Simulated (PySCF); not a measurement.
Gas-phase reaction: 4 SiHF3 + 2 (CH3)2Si + 2 CHF3 ⇌ 3 (CH3)2SiF2 + 3 SiF4

Method: PySCF energies plus ideal-gas RRHO corrections (1 bar). † marks an energy on the PBE0/def2-TZVP geometry and frequencies; other levels use their own. MP2 freezes the core. 6-31G* has spherical d functions here. All species are closed-shell singlets. B3LYP is the form with VWN-RPA correlation. (CH3)2Si: computed as isolated molecules; such fragments, hydroxides, amides, oligomers or adducts are transient or little studied in the gas. MP2 isn't extrapolated to the basis-set limit.

PBE0/def2-SVP† gives ΔH°(298 K) = -1476 kJ.

Q: What do B3LYP/6-31G*, r2SCAN/def2-TZVP†, MP2/def2-SVP† give?

A: B3LYP/6-31G*: -1551 kJ; r2SCAN/def2-TZVP†: -1691 kJ; MP2/def2-SVP†: -1563 kJ. For scale, ΔH°(298 K) is -1476 kJ at this level, -1652 kJ at ωB97M-V/def2-TZVP†, and runs from -1736 to -1128 kJ over the 19 levels computed.
